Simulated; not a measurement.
Smallest direct gap on the k points sampled of SiC (P6₃mc, No. 186, 12 atoms in the cell) at several levels of theory

No measured value is used here.

```
level (code)           value (eV)
---------------------  ----------
LDA                 3.09
BLYP                3.43
PBE                  ___
PBEsol              3.03
r²SCAN              3.55
HSE06               4.18
PBE0                 ___
Hartree–Fock       10.97
G0W0@PBE             ___
```

Problem. What belongs in the gaps?

Solution. 
- PBE, value (eV): 3.14
- PBE0, value (eV): 4.91
- G0W0@PBE, value (eV): 4.28

At these levels the smallest gap is indirect and lower: LDA 1.98, BLYP 2.34, PBE 2.03, PBEsol 1.92, r²SCAN 2.39, HSE06 2.92, PBE0 3.65, Hartree–Fock 9.40, G0W0@PBE 3.08 eV. Computed values are for a static lattice.  Values are at the measured cell. Cutoffs and k meshes differ between the levels. LDA and PBE have their smallest direct gap at M, which the 9×9×2 mesh of HSE06, PBE0 and Hartree–Fock misses, so the direct gaps of these three can come out somewhat too high. The program's density-functional and Hartree–Fock values are scalar-relativistic unless marked +SOC, with PAW data made under PBE.
